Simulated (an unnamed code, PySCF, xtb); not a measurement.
Bonds broken one at a time in the series B Cl-CH3. Isolated molecules, 0 K electronic values unless said otherwise. Strings in code marks are SMILES.

Quantity: homolytic bond dissociation enthalpy at 298 K (no spin–orbit term), in kcal/mol. Enthalpy corrections at 298 K come from GFN2-xTB frequencies (xtb).

Level 1: frozen-core CCSD(T)/cc-pVTZ // ωB97X-D3(BJ)/def2-TZVP (unnamed code)
Level 2: PBE-D3(BJ)/def2-TZVP // ωB97X-D3(BJ)/def2-TZVP (PySCF)
Level 3: M06-2X/6-31G* // ωB97X-D3(BJ)/def2-TZVP (PySCF)
Level 4: HF/cc-pVTZ // ωB97X-D3(BJ)/def2-TZVP (unnamed code)

```
species                                                level 2  level 3  level 4
-----------------------------------------------------  -------  -------  -------
B–Cl bond of `CB(Cl)Cl`, giving `C[B]Cl` and `[Cl]`      122.6    121.9     90.4
Cl–B bond of `ClB(Cl)Cl`, giving `Cl[B]Cl` and `[Cl]`    119.7    118.1     87.2
C–B bond of `CB(C)Cl`, giving `C[B]Cl` and `[CH3]`       102.4    107.0     75.9
C–B bond of `CB(Cl)Cl`, giving `Cl[B]Cl` and `[CH3]`     103.3    108.0     77.7
```

Question: What does level 1 give for each?

Answer: 
- B–Cl bond of `CB(Cl)Cl`, giving `C[B]Cl` and `[Cl]`: 119.1
- Cl–B bond of `ClB(Cl)Cl`, giving `Cl[B]Cl` and `[Cl]`: 115.9
- C–B bond of `CB(C)Cl`, giving `C[B]Cl` and `[CH3]`: 102.8
- C–B bond of `CB(Cl)Cl`, giving `Cl[B]Cl` and `[CH3]`: 103.9
